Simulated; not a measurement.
Input:

Input:
```yaml
crystal:
  periodic: [false, false, false]
  atoms:
    - {symbol: C, position_ang: [-0.01998873, 0.18803814, -0.80084035]}
    - {symbol: Si, position_ang: [-0.01999828, 0.12068373, 1.09143006]}
    - {symbol: H, position_ang: [-0.02268697, -0.81559963, -1.22437708]}
    - {symbol: H, position_ang: [-0.89612796, 0.70613090, -1.18092252]}
    - {symbol: H, position_ang: [0.85884423, 0.70170455, -1.18095165]}
    - {symbol: H, position_ang: [-1.23060049, -0.47616900, 1.64203477]}
    - {symbol: H, position_ang: [1.20084066, -0.45506332, 1.64209329]}
basis:
  gaussian:
    orbitals: def2-TZVP
hamiltonian:
  xc: b3lyp
  dispersion: d3bj
magnetization: {spin_polarized: true, initial_magnetization: 1}
relax: {f_tol: 0.002, max_steps: 150}
```

Question: Predict the final energy.

Answer: -330.61245 Eh (B3LYP-D3(BJ)/def2-TZVP). The basis has 98 functions.
